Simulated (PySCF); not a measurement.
These 8 structures share the formula C6H10. The calculation used PBE0-D3(BJ)/def2-SVP geometry optimisation, gas phase in PySCF 2.14.0. Energies are electronic, without zero-point or thermal terms, for one conformer each. No frequencies were run at this level. Point groups hold within 0.08 Å.

Question: Rank from lowest to highest electronic energy at this level (kJ/mol).
A. `C(C)(C)C#CC` (4-methyl-2-pentyne)
B. `[CH2:1]=[CH:2][CH2:3][C:4](=[CH2:5])[CH3:6]` with C1–C2–C3–C4 118°, C2–C3–C4–C5 113°
C. `[CH3:1][CH:2]([CH3:3])[C:4]1=[CH:5][CH2:6]1` with C1–C2–C4–C5 -4°
D. `[CH2:1]=[CH:2][CH2:3]/[CH:4]=[CH:5]\[CH3:6]` with C1–C2–C3–C4 -115°, C2–C3–C4–C5 -117°
E. spirohexane (`C1CC21CCC2`)
F. `[CH2:1]=[C:2]=[CH:3][CH2:4][CH2:5][CH3:6]` with C2–C3–C4–C5 114°, C3–C4–C5–C6 178°
G. `[CH2:1]=[CH:2][CH:3]([CH3:4])[CH:5]=[CH2:6]` with C1–C2–C3–C4 6°, C2–C3–C5–C6 -113°
H. `[CH2:1]=[C:2]1[CH2:3][C@H:4]1[CH2:5][CH3:6]` with C3–C4–C5–C6 -83°

Answer: B (0.0), E (7.2), D (7.3), G (14.9), A (33.2), H (42.1), F (42.9), C (98.5).

As drawn, the highest has a three-membered ring, which the lowest lacks. Neighbours about 10 kJ/mol apart or less (C=CCC(=C)C and C1CC2(C1)CC2; C1CC2(C1)CC2 and C=CC/C=C\C; C=CC/C=C\C and C=CC(C)C=C; CC#CC(C)C and C=C1C[C@H]1CC; others) can change places with a better method, another conformer or zero-point energy.

```tsv
SMILES	E (Eh)	E rel (kJ/mol)	dipole (D)	point group	A, B, C (MHz)
C=CCC(=C)C	-234.16482	0.0	0.28	C1	6755, 2180, 1828
C1CC2(C1)CC2	-234.16206	7.2	0.14	Cs	7229, 2983, 2704
C=CC/C=C\C	-234.16205	7.3	0.54	C1	10892, 1542, 1470
C=CC(C)C=C	-234.15914	14.9	0.20	C1	6115, 2335, 1864
CC#CC(C)C	-234.15216	33.2	0.13	–	7511, 1707, 1480
C=C1C[C@H]1CC	-234.14879	42.1	0.49	C1	8743, 2046, 1799
C=C=CCCC	-234.14848	42.9	0.47	C1	12755, 1342, 1312
CC(C)C1=CC1	-234.12732	98.5	0.90	C1	6043, 2635, 2027
```

As an exercise, what shares would exp(−E/RT) give at 2000 K from these electronic energies alone (no entropy, no degeneracies)?

RT = 16.629 kJ/mol: C=CCC(=C)C 33.4 %, C1CC2(C1)CC2 21.6 %, C=CC/C=C\C 21.6 %, C=CC(C)C=C 13.6 %, CC#CC(C)C 4.5 %, C=C1C[C@H]1CC 2.7 %, C=C=CCCC 2.5 %, CC(C)C1=CC1 0.1 %.

Time and hardware: 8 timed runs behind this (PBE0-D3(BJ)/def2-SVP geometry optimisation; inputs of 16 atoms) took 15 to 75 s of wall time each (median 37 s), on one thread of various Arm Neoverse and Intel Xeon processors (where recorded). Some hosts were shared, so the times are rough.
